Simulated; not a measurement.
Program: an electronic-structure code.

input.yaml

```yaml
crystal:
  periodic: [false, false, false]
  atoms:
    - { symbol: Al, position_ang: [0.320835, 0.0, 0.339381] }
    - { symbol: H, position_ang: [0.088749, 0.0, 1.897569] }
    - { symbol: Cl, position_ang: [2.267084, 0.0, -0.456911] }
    - { symbol: Cl, position_ang: [-1.309868, 0.0, -0.990839] }
basis:
  gaussian: { orbitals: def2-mTZVP }
hamiltonian:
  xc: pbe
  dispersion: d4
neb:
  order_check: false
  images: 7
  f_tol: 0.03
  max_iterations: 8
  final_atoms:
    - { symbol: Al, position_ang: [0.320835, 0.0, 0.339381] }
    - { symbol: H, position_ang: [0.088749, 0.0, 1.897569] }
    - { symbol: Cl, position_ang: [2.267084, 0.0, -0.456911] }
    - { symbol: Cl, position_ang: [-1.309868, 0.0, -0.990839] }
  initial_path: idpp
```

Run as:

```bash
$ dft run input.yaml --threads 2 --pin off --max-ram 3072MiB --backend cpu --events-out ev --progress --plain --runs-dir out
```

**Question.** Does this input run?

**Answer.** The input was rejected before any iteration.

```
Error: invalid value for `neb.final_atoms`: is identical to crystal.atoms — the two endpoints must differ for a path to exist
```

Time and hardware: the PBE-D4/def2-mTZVP path search behind this (4 atoms in its input) lasted 0.02 s of wall time on 2 threads of Intel Xeon 6975P-C (Granite Rapids). The host was shared with other jobs. The program was a development build.
